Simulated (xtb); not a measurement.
**GFN1-xTB run of C5H9N (1,2,3,6-tetrahydropyridine)**

Aim: the vertical singlet–triplet gap of C5H9N (1,2,3,6-tetrahydropyridine) at GFN1-xTB, from 2 runs. 

The results are computed with xtb 6.7.1.

11 further runs of the same task are left out: 11 set aside as unsound or not needed.

### Step 1. The molecule

C5H9N has 15 atoms, charge 0, and is taken as a singlet. SMILES: `C1=CCNCC1`. Geometry: relaxed at GFN2-xTB. This is one conformer, not always the lowest.

Bond lengths: C1–C2 1.323 Å, C2–C3 1.504 Å, C3–N4 1.454 Å, N4–C5 1.451 Å, C1–C6 1.500 Å, C5–C6 1.535 Å, C1–H7 1.082 Å, C2–H8 1.080 Å, C3–H9 1.093 Å, C3–H10 1.099 Å, N4–H11 1.017 Å, C5–H12 1.094 Å, C5–H13 1.093 Å, C6–H14 1.096 Å, C6–H15 1.092 Å. Some angles: C1–C2–C3 122.2°, C2–C1–C6 122.6°, C2–C3–N4 113.8°, C3–N4–C5 110.8°, N4–C5–C6 112.7°, C1–C6–C5 110.3°, C1–C2–H8 121.5°, C3–C2–H8 116.4°, C2–C1–H7 121.0°, C6–C1–H7 116.4°.

### Step 2. Energy and forces at GFN1-xTB

coord reads:

```
$coord angs
    -1.1838400    -0.6848000     0.3442600  C
    -0.1094800    -1.0269500     1.0363300  C
     1.2380000    -0.4087800     0.7807200  C
     1.3224500     0.3124600    -0.4787300  N
     0.1561400     1.1540900    -0.6704900  C
    -1.1489800     0.3500200    -0.7414900  C
    -2.1405200    -1.1533200     0.5320400  H
    -0.1584700    -1.7617000     1.8269700  H
     2.0150800    -1.1777400     0.7953800  H
     1.4651900     0.3007500     1.5883200  H
     1.3726300    -0.3561200    -1.2432000  H
     0.1134300     1.8462300     0.1756100  H
     0.2977600     1.7372300    -1.5841000  H
    -1.2304300    -0.1483700    -1.7145600  H
    -2.0089600     1.0170000    -0.6470600  H
$end
```

On the command line:

```sh
$ xtb coord --grad -c 0 --gfn 1 --json | tee run.log
```

Standard output:

```text
* xtb version 6.7.1
[...]
          :  # basis functions                  42          :
[...]
          :  # electrons                        34          :
[...]
          :  Hamiltonian                  GFN1-xTB          :
[...]
          :  net charge                          0          :
          :  unpaired electrons                  0          :
[...]
   *** convergence criteria satisfied after 9 iterations ***
[...]
         ::                     SUMMARY                     ::
         :::::::::::::::::::::::::::::::::::::::::::::::::::::
         :: total energy             -18.601417018490 Eh    ::
         :: gradient norm              0.014168751447 Eh/a0 ::
         :: HOMO-LUMO gap              4.386792623811 eV    ::
         ::.................................................::
         :: SCC energy               -18.856647400951 Eh    ::
         :: -> electrostatic           0.016760495959 Eh    ::
         :: repulsion energy           0.260953039211 Eh    ::
         :: dispersion energy         -0.005722656749 Eh    ::
         :: halogen bond corr.         0.000000000000 Eh    ::
         :: add. restraining           0.000000000000 Eh    ::
         :: total charge               0.000000000000 e     ::
         :::::::::::::::::::::::::::::::::::::::::::::::::::::
[...]
        17        2.0000           -0.3914250             -10.6512 (HOMO)
        18                         -0.2302133              -6.2644 (LUMO)
[...]
     #   Z sym  total        # sym  WBO       # sym  WBO       # sym  WBO
 ---------------------------------------------------------------------------
     1   6 C    3.995 --     2 C    1.933     6 C    1.020     7 H    0.971
     2   6 C    3.994 --     1 C    1.933     3 C    1.010     8 H    0.971
     3   6 C    3.979 --     2 C    1.010     4 N    0.986     9 H    0.972
                            10 H    0.964
     4   7 N    3.015 --     5 C    0.989     3 C    0.986    11 H    0.953
     5   6 C    3.978 --     6 C    0.993     4 N    0.989    12 H    0.981
                            13 H    0.981
     6   6 C    3.999 --     1 C    1.020     5 C    0.993    15 H    0.970
                            14 H    0.964
     7   1 H    1.004 --     1 C    0.971
     8   1 H    1.003 --     2 C    0.971
     9   1 H    1.011 --     3 C    0.972
    10   1 H    1.014 --     3 C    0.964
[...]
          | TOTAL ENERGY              -18.601417018490 Eh   |
          | GRADIENT NORM               0.014168751447 Eh/α |
          | HOMO-LUMO GAP               4.386792623811 eV   |
           -------------------------------------------------
[...]
```

Standard error:

```text
normal termination of xtb
```

Run time: 0.12 s. Hardware: 1 thread of AMD EPYC 7R43 (Zen 3), shared host.

### Step 3. The triplet at the same level

xtb.inp reads:

```
$chrg 0
$spin 2
$end
```

start.xyz reads:

```xyz
15
C5H9N
C     -1.18384    -0.68480     0.34426
C     -0.10948    -1.02695     1.03633
C      1.23800    -0.40878     0.78072
N      1.32245     0.31246    -0.47873
C      0.15614     1.15409    -0.67049
C     -1.14898     0.35002    -0.74149
H     -2.14052    -1.15332     0.53204
H     -0.15847    -1.76170     1.82697
H      2.01508    -1.17774     0.79538
H      1.46519     0.30075     1.58832
H      1.37263    -0.35612    -1.24320
H      0.11343     1.84623     0.17561
H      0.29776     1.73723    -1.58410
H     -1.23043    -0.14837    -1.71456
H     -2.00896     1.01700    -0.64706
```

On the command line:

```sh
$ xtb start.xyz --input xtb.inp --gfn1 --grad -P 1 > xtb.out
```

Standard output, shortened:

```text
* xtb version 6.7.1
[...]
[WARNING] Please study the warnings concerning your input carefully
-1- prog_main_parseArguments: The use of '--gfn1' is discouraged, please use '--gfn 1' next time
########################################################################
[...]
          :  # basis functions                  42          :
[...]
          :  # electrons                        34          :
[...]
          :  Hamiltonian                  GFN1-xTB          :
[...]
          :  net charge                          0          :
          :  unpaired electrons                  2          :
[...]
   *** convergence criteria satisfied after 17 iterations ***
[...]
         ::                     SUMMARY                     ::
         :::::::::::::::::::::::::::::::::::::::::::::::::::::
         :: total energy             -18.412571962396 Eh    ::
         :: gradient norm              0.276193357213 Eh/a0 ::
         :: HOMO-LUMO gap              2.504802364559 eV    ::
         ::.................................................::
         :: SCC energy               -18.667802344857 Eh    ::
         :: -> electrostatic           0.014741282389 Eh    ::
         :: repulsion energy           0.260953039211 Eh    ::
         :: dispersion energy         -0.005722656749 Eh    ::
         :: halogen bond corr.         0.000000000000 Eh    ::
         :: add. restraining           0.000000000000 Eh    ::
         :: total charge              -0.000000000000 e     ::
         :::::::::::::::::::::::::::::::::::::::::::::::::::::
[...]
        18        1.0000           -0.2094225              -5.6987 (HOMO)
        19                         -0.1173727              -3.1939 (LUMO)
[...]
          | TOTAL ENERGY              -18.412571962396 Eh   |
          | GRADIENT NORM               0.276193357213 Eh/α |
          | HOMO-LUMO GAP               2.504802364559 eV   |
           -------------------------------------------------
[...]
```

Standard error:

```text
normal termination of xtb
```

Wall time 0.12 s (1 thread of AMD EPYC 7R43 (Zen 3), shared host).

### Step 4. Outcome

Level: GFN1-xTB.

| quantity | value |
| --- | --- |
| singlet: total energy | -18.60142 Eh |
| singlet: dipole moment | 1.45 D |
| singlet: HOMO energy | -10.65 eV |
| singlet: LUMO energy | -6.26 eV |
| singlet: HOMO–LUMO gap | 4.39 eV |
| singlet: dispersion energy | -15.02 kJ/mol |
| singlet: largest force on an atom | 0.373 eV/Å |
| triplet: total energy | -18.41257 Eh |
| triplet: dipole moment | 1.34 D |
| triplet: HOMO energy (partly filled) | -5.70 eV |
| triplet: LUMO energy | -3.19 eV |
| triplet: dispersion energy | -15.02 kJ/mol |
| triplet: largest force on an atom | 10.095 eV/Å |
| vertical energy of the triplet above the singlet | 5.139 eV |

**Reading.** The method runs without spin polarisation, so open shells lack the exchange term that lowers high spin: such gaps come out too high and can have the wrong sign. The largest force (singlet) is 0.37 eV/Å: the shape isn't a stationary point for this species at this level. At this shape the triplet lies 5.14 eV (119 kcal/mol) above the singlet. Mulliken charges (singlet) run from -0.41 on N4 to +0.19 on H11.
